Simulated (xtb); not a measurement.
# One shape, several levels: C3H4O (methoxyacetylene)

We compute a comparison of 3 runs (GFN-FF, GFN2-xTB, GFN1-xTB) of C3H4O (methoxyacetylene). 

The results are computed with xtb 6.7.1.

1 further run of the same task is left out (set aside as unsound or not needed).

**1. The system as given**

C3H4O: 8 atoms, total charge 0, spin state singlet. SMILES: `C#COC`. The shape was relaxed beforehand at GFN2-xTB.

Bond lengths: C1–C2 1.197 Å, C2–O3 1.302 Å, O3–C4 1.416 Å, C1–H5 1.045 Å, C4–H6 1.095 Å, C4–H7 1.089 Å, C4–H8 1.094 Å. Angles: C1–C2–O3 177.4°, C2–O3–C4 114.7°, C2–C1–H5 175.3°, O3–C4–H6 111.0°, O3–C4–H7 106.4°, O3–C4–H8 111.1°, H6–C4–H7 109.7°, H6–C4–H8 108.9°, H7–C4–H8 109.8°.

**2. Energy and gradient at GFN-FF (run 1)**

File mol.coord:

```
$coord
      0.507901690516      2.999921325582     -2.462823366441  c
      0.884221750974      0.956144727277     -1.567357745026  c
      1.182288252611     -1.274695860105     -0.572927166464  o
     -0.390757568050     -1.781407023162      1.530470291073  c
      0.341208949062      4.800868116873     -3.257490996369  h
     -0.058487023557     -0.419330227054      3.051680924136  h
      0.095393374771     -3.673722072579      2.175225947534  h
     -2.387536677636     -1.716060293773      0.997756496541  h
$end
```

On the command line:

```sh
$ xtb mol.coord --gff --grad -u 0 > mol.out
```

The program printed:

```text
* xtb version 6.7.1
[...]
         ::                     SUMMARY                     ::
         :::::::::::::::::::::::::::::::::::::::::::::::::::::
         :: total energy              -1.515460880607 Eh    ::
         :: gradient norm              0.039276038749 Eh/a0 ::
         ::.................................................::
         :: bond energy               -1.556883137245 Eh    ::
         :: angle energy               0.002600996085 Eh    ::
         :: torsion energy             0.000001085722 Eh    ::
         :: repulsion energy           0.085553971744 Eh    ::
         :: electrostat energy        -0.044548620523 Eh    ::
         :: dispersion energy         -0.002377201102 Eh    ::
         :: HB energy                  0.000000000000 Eh    ::
         :: XB energy                  0.000000000000 Eh    ::
         :: bonded atm energy          0.000192024714 Eh    ::
         :: external energy            0.000000000000 Eh    ::
         :: add. restraining           0.000000000000 Eh    ::
         :: total charge               0.000000000000 e     ::
[...]
molecular dipole:
                 x           y           z       tot (Debye)
 q only:       -0.476       0.325       0.357       1.724
           -------------------------------------------------
          | TOTAL ENERGY               -1.515460880607 Eh   |
          | GRADIENT NORM               0.039276038749 Eh/α |
           -------------------------------------------------
########################################################################
[WARNING] Runtime exception occurred
-1- gfnff_setup: Could not read topology file.
########################################################################
[...]
```

Standard error:

```text
normal termination of xtb
```

Wall time 0.021 s (1 thread of Intel Xeon 6975P-C (Granite Rapids), shared host).

**3. A single-point energy at GFN2-xTB (run 2)**

File xtb.inp:

```
$scc
   guess=gasteiger
$end
```

mol.coord is that of step 2.

On the command line:

```sh
$ xtb mol.coord --json -v --gfn 2 --iterations 100 -I xtb.inp --scc -c 0 > run.log
```

The program printed:

```text
* xtb version 6.7.1
[...]
          :  # basis functions                  20          :
[...]
          :  # electrons                        22          :
[...]
          :  Hamiltonian                  GFN2-xTB          :
[...]
          :  net charge                          0          :
          :  unpaired electrons                  0          :
[...]
   *** convergence criteria satisfied after 11 iterations ***
[...]
         ::                     SUMMARY                     ::
         :::::::::::::::::::::::::::::::::::::::::::::::::::::
         :: total energy             -12.439237542445 Eh    ::
         :: gradient norm              0.001552183583 Eh/a0 ::
         :: HOMO-LUMO gap              6.278027685541 eV    ::
         ::.................................................::
         :: HOMO orbital eigv.       -10.395943186446 eV    ::
         :: LUMO orbital eigv.        -4.117915500904 eV    ::
         ::.................................................::
         :: SCC energy               -12.650032182313 Eh    ::
         :: -> isotropic ES            0.012157597731 Eh    ::
         :: -> anisotropic ES          0.004167421186 Eh    ::
         :: -> anisotropic XC          0.006620046074 Eh    ::
         :: -> dispersion             -0.003002739964 Eh    ::
         :: repulsion energy           0.210794639868 Eh    ::
         :: add. restraining           0.000000000000 Eh    ::
         :: total charge               0.000000000000 e     ::
[...]
        11        2.0000           -0.3820439             -10.3959 (HOMO)
        12                         -0.1513306              -4.1179 (LUMO)
[...]
     #   Z          covCN         q      C6AA      α(0)
     1   6 c        1.909    -0.163    35.760     9.658
     2   6 c        1.897     0.114    28.305     8.592
     3   8 o        1.704    -0.218    17.626     5.668
     4   6 c        3.683     0.036    20.163     6.430
     5   1 h        0.928     0.085     1.928     2.171
     6   1 h        0.924     0.042     2.426     2.436
     7   1 h        0.925     0.062     2.171     2.304
     8   1 h        0.924     0.042     2.422     2.434
[...]
molecular dipole:
                 x           y           z       tot (Debye)
 q only:       -0.322      -0.077       0.432
   full:       -0.401      -0.032       0.512       1.654
molecular quadrupole (traceless):
[...]
          | TOTAL ENERGY              -12.439237542445 Eh   |
          | GRADIENT NORM               0.001552183583 Eh/α |
          | HOMO-LUMO GAP               6.278027685541 eV   |
           -------------------------------------------------
[...]
```

Standard error:

```text
normal termination of xtb
```

Run time: 0.025 s. Hardware: 1 thread of Intel Xeon 6975P-C (Granite Rapids), shared host.

**4. Energy and gradient at GFN1-xTB (run 3)**

File start.xyz:

```xyz
8

C      0.26877     1.58749    -1.30327
C      0.46791     0.50597    -0.82941
O      0.62564    -0.67454    -0.30318
C     -0.20678    -0.94268     0.80989
H      0.18056     2.54051    -1.72379
H     -0.03095    -0.22190     1.61488
H      0.05048    -1.94405     1.15108
H     -1.26343    -0.90810     0.52799
```

On the command line:

```sh
$ xtb start.xyz --grad --gfn 1 --json > start.out 2> xtb.err
```

The program printed:

```text
* xtb version 6.7.1
[...]
          :  # basis functions                  24          :
[...]
          :  # electrons                        22          :
[...]
          :  Hamiltonian                  GFN1-xTB          :
[...]
          :  net charge                          0          :
          :  unpaired electrons                  0          :
[...]
   *** convergence criteria satisfied after 10 iterations ***
[...]
         ::                     SUMMARY                     ::
         :::::::::::::::::::::::::::::::::::::::::::::::::::::
         :: total energy             -13.116723022984 Eh    ::
         :: gradient norm              0.013238528564 Eh/a0 ::
         :: HOMO-LUMO gap              6.395330145971 eV    ::
         ::.................................................::
         :: SCC energy               -13.324327217839 Eh    ::
         :: -> electrostatic           0.029600643938 Eh    ::
         :: repulsion energy           0.209376639416 Eh    ::
         :: dispersion energy         -0.001772444560 Eh    ::
         :: halogen bond corr.         0.000000000000 Eh    ::
         :: add. restraining           0.000000000000 Eh    ::
         :: total charge               0.000000000000 e     ::
         :::::::::::::::::::::::::::::::::::::::::::::::::::::
[...]
        11        2.0000           -0.4256958             -11.5838 (HOMO)
        12                         -0.1906717              -5.1884 (LUMO)
[...]
     #   Z sym  total        # sym  WBO       # sym  WBO       # sym  WBO
 ---------------------------------------------------------------------------
     1   6 C    3.958 --     2 C    2.783     5 H    0.982     3 O    0.143
     2   6 C    3.908 --     1 C    2.783     3 O    1.102
     3   8 O    2.196 --     2 C    1.102     4 C    0.904     1 C    0.143
     4   6 C    3.898 --     7 H    0.985     6 H    0.983     8 H    0.983
                             3 O    0.904
     5   1 H    0.991 --     1 C    0.982
     6   1 H    1.010 --     4 C    0.983
     7   1 H    1.015 --     4 C    0.985
     8   1 H    1.010 --     4 C    0.983
 ---------------------------------------------------------------------------
[...]
          | TOTAL ENERGY              -13.116723022984 Eh   |
          | GRADIENT NORM               0.013238528564 Eh/α |
          | HOMO-LUMO GAP               6.395330145971 eV   |
           -------------------------------------------------
[...]
```

Standard error:

```text
normal termination of xtb
```

Run time: 0.025 s. Hardware: 1 thread of Intel Xeon 6975P-C (Granite Rapids), shared host.

**5. All runs side by side**

```tsv
run	level	task	starting guess	energy (Eh)	dipole moment (D)	dispersion energy (kJ/mol)	largest force (eV/Å)	wall time
1	GFN-FF	gradient	–	-1.515461	1.72	-6.24	1.153	0.021 s
2	GFN2-xTB	energy	gasteiger	-12.439238	1.65	-7.88	–	0.025 s
3	GFN1-xTB	gradient	–	-13.116723	2.06	-4.65	0.404	0.025 s
```

**6. Results**

| quantity | value |
| --- | --- |
| run 3: total energy | -13.11672 Eh |
| run 3: dipole moment | 2.06 D |
| run 3: HOMO energy | -11.58 eV |
| run 3: LUMO energy | -5.19 eV |
| run 3: HOMO–LUMO gap | 6.40 eV |
| run 3: dispersion energy | -4.65 kJ/mol |
| run 3: largest force on an atom | 0.404 eV/Å |

The dipole moment (its size) runs from 1.65 D (GFN2-xTB) to 2.06 D (GFN1-xTB). Force-field and semi-empirical energies have zeros of their own, so their totals don't compare. All runs together took 0.071 s, the longest 0.025 s.
